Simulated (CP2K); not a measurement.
**C2HO (ethynyloxy radical): PM3**

Aim: the energy change on altering one bond length of C2HO (ethynyloxy radical) at PM3, from 2 runs. 

Program for the calculation: CP2K 2026.2.

11 further runs of the same task are left out: 10 that didn't finish, 1 set aside as unsound or not needed.

### 1 The structure to begin with

C2HO: 4 atoms, total charge 0, spin state doublet. As SMILES, `C#C[O]`. Geometry: relaxed at PBE0-D4/def2-TZVP.

Bond lengths: C1–C2 1.288 Å, C2–O3 1.167 Å, C1–H4 1.072 Å. Angles: C1–C2–O3 170.9°, C2–C1–H4 137.7°.

### 2 A single-point energy at PM3

The input, molecule.inp:

```
&global
  project_name molecule
  run_type ENERGY
  print_level MEDIUM
&end global
&force_eval
  method Quickstep
  &dft
    charge 0
    multiplicity 2
    unrestricted_kohn_sham T
    # Quickstep
    &qs
      method PM3
      eps_default 1.0E-10
      &se
        &coulomb
          cutoff [angstrom] 50
          rc_range [angstrom] 0
        &end coulomb
        &exchange
          cutoff [angstrom] 50
          rc_range [angstrom] 0
        &end exchange
      &end se
    &end qs
    # cluster boundary conditions
    &poisson
      periodic NONE
      poisson_solver ANALYTIC
    &end poisson
    # self-consistent field
    &scf
      scf_guess ATOMIC
      eps_scf 1.0E-07
      max_scf 150
      added_mos 8
      &diagonalization
        algorithm STANDARD
      &end diagonalization
      &mixing
        method DIRECT_P_MIXING
        alpha 0.4
      &end mixing
    &end scf
    # extra output
    &print
      &moments
        periodic F
        reference COM
        max_moment 1
      &end moments
      &mo ON
        energies T
        occupation_numbers T
        ndigits 6
        &each
          qs_scf 0
        &end each
        add_last NUMERIC
      &end mo
      &hirshfeld OFF
      &end hirshfeld
    &end print
  &end dft
  # structure
  &subsys
    &cell
      abc [angstrom] 17.9 18.3 17.5
      periodic NONE
    &end cell
    &coord
      C      8.249650     9.307900     8.264600
      C      9.154450     8.693900     8.944800
      O      9.880950     7.984000     9.519200
      H      8.019050    10.316000     7.980800
    &end coord
  &end subsys
&end force_eval
```

Started as:

```bash
OMP_NUM_THREADS=1 cp2k.psmp -i molecule.inp -o molecule.out
```

The log of the run:

```text
CP2K| version string:                                       CP2K version 2026.2
[...]
 GLOBAL| Method name                                                        CP2K
[...]
 GLOBAL| Run type                                                         ENERGY
[...]
 *** WARNING in qs_environment.F:2191 :: More ADDED_MOs requested for beta ***
 *** spin than available.                                                  ***
 *** WARNING in qs_environment.F:2210 :: More added MOs requested than     ***
 *** available. The full set of unoccupied MOs will be used. Use           ***
 *** 'ADDED_MOS -1' to always use all available MOs and to get rid of this ***
[...]
                             - Atoms:                                          4
[...]
                             - Spherical basis functions:                     13
[...]
 Number of electrons:                                                          8
[...]
     1 P_Mix/Diag. 0.40E+00    0.0     0.35647456       -16.0794247530 -1.61E+01
[...]
   139 DIIS/Diag.  0.79E-07    0.0     0.00000010       -19.9462803719 -1.88E-13
  *** SCF run converged in   139 steps ***
  Core-core repulsion energy [eV]:                            584.48203141419140
  Core Hamiltonian energy [eV]:                              -861.99700341579683
  Two-electron integral energy [eV]:                         -530.50183941707905
  Electronic energy [eV]:                                   -1127.24792312433647
  Total energy [eV]:                                         -542.76589171014496
  Atomic reference energy [eV]:                               544.53842273251416
  Heat of formation [kcal/mol]:                                40.87553966343133
[...]
 SE_DIPOLE| Moment [Debye]         -0.01293437      -1.42574216       0.17650428
 SE_DIPOLE| Derivative [a.u.]       0.00000000       0.00000000       0.00000000
 ENERGY| Total FORCE_EVAL ( QS ) energy [hartree]            -19.946280371895575
[...]
```

It took 0.52 s on 1 thread of Arm Neoverse V1, shared host.

### 3 The distorted shape

The input, calc.inp:

```
&GLOBAL
    PROJECT_NAME calc
    RUN_TYPE ENERGY
    PRINT_LEVEL MEDIUM
&END

&FORCE_EVAL
    METHOD QUICKSTEP
    &DFT
        MULTIPLICITY 2
        UKS T
        &QS
            METHOD PM3
            EPS_DEFAULT 1.0E-10
            &SE
                &COULOMB
                    CUTOFF [angstrom] 50
                    RC_RANGE [angstrom] 0
                &END
                &EXCHANGE
                    CUTOFF [angstrom] 50
                    RC_RANGE [angstrom] 0
                &END
            &END
        &END
        &POISSON
            PERIODIC NONE
            POISSON_SOLVER ANALYTIC
        &END
        &SCF
            SCF_GUESS ATOMIC
            EPS_SCF 1.0E-07
            MAX_SCF 150
            ADDED_MOS 8
            &DIAGONALIZATION
                ALGORITHM STANDARD
            &END
            &MIXING
                METHOD DIRECT_P_MIXING
                ALPHA 0.4
            &END
        &END
        &PRINT
            &MOMENTS
                PERIODIC F
                REFERENCE COM
                MAX_MOMENT 1
            &END
            &MO ON
                ENERGIES T
                OCCUPATION_NUMBERS T
                NDIGITS 6
                &EACH
                    QS_SCF 0
                &END
                ADD_LAST NUMERIC
            &END
            &HIRSHFELD OFF
            &END
        &END
    &END
    &SUBSYS
        &CELL
            ABC 18.1 18.5 17.7
            PERIODIC NONE
        &END
        &COORD
            C      8.240673     9.514388     8.278438
            C      9.145472     8.900388     8.958638
            O     10.089928     7.977512     9.705362
            H      8.010072    10.522488     7.994638
        &END
    &END
&END
```

Started as:

```bash
OMP_NUM_THREADS=1 cp2k.psmp calc.inp > calc.out
```

The log of the run:

```text
CP2K| version string:                                       CP2K version 2026.2
[...]
 GLOBAL| Method name                                                        CP2K
[...]
 GLOBAL| Run type                                                         ENERGY
[...]
 *** WARNING in qs_environment.F:2191 :: More ADDED_MOs requested for beta ***
 *** spin than available.                                                  ***
 *** WARNING in qs_environment.F:2210 :: More added MOs requested than     ***
 *** available. The full set of unoccupied MOs will be used. Use           ***
 *** 'ADDED_MOS -1' to always use all available MOs and to get rid of this ***
[...]
                             - Atoms:                                          4
[...]
                             - Spherical basis functions:                     13
[...]
 Number of electrons:                                                          8
[...]
     1 P_Mix/Diag. 0.40E+00    0.0     0.37264984       -16.4281308895 -1.64E+01
[...]
    55 DIIS/Diag.  0.91E-07    0.0     0.00000010       -19.8528937231 -1.85E-13
  *** SCF run converged in    55 steps ***
  Core-core repulsion energy [eV]:                            527.18503548734088
  Core Hamiltonian energy [eV]:                              -846.42136435078203
  Two-electron integral energy [eV]:                         -441.97676579632451
  Electronic energy [eV]:                                   -1067.40974724894431
  Total energy [eV]:                                         -540.22471176160343
  Atomic reference energy [eV]:                               544.53842273251416
  Heat of formation [kcal/mol]:                                99.47654605918238
[...]
 SE_DIPOLE| Moment [Debye]          0.51506297      -1.36182243       0.51853072
 SE_DIPOLE| Derivative [a.u.]       0.00000000       0.00000000       0.00000000
 ENERGY| Total FORCE_EVAL ( QS ) energy [hartree]            -19.852893723060028
[...]
```

It took 0.36 s on 1 thread of Arm Neoverse V1, shared host.

### 4 Outcome

Level: PM3.

| quantity | value |
| --- | --- |
| first shape: total energy | -19.94628 Eh |
| first shape: dipole moment | 1.44 D |
| first shape: HOMO energy (highest over α and β) | -9.30 eV |
| first shape: LUMO energy (lowest over α and β) | -1.54 eV |
| first shape: heat of formation | 40.9 kcal/mol |
| distorted shape: total energy | -19.85289 Eh |
| distorted shape: dipole moment | 1.55 D |
| distorted shape: HOMO energy (highest over α and β) | -10.68 eV |
| distorted shape: LUMO energy (lowest over α and β) | -1.71 eV |
| distorted shape: heat of formation | 99.5 kcal/mol |
| energy change with the C2–O3 bond stretched from 1.167 to 1.517 Å | 2.541 eV |

What this shows: With the C2–O3 bond stretched from 1.167 to 1.517 Å the energy rises by 2.54 eV (245 kJ/mol). The first shape isn't relaxed at this level, so the change isn't measured from a minimum.
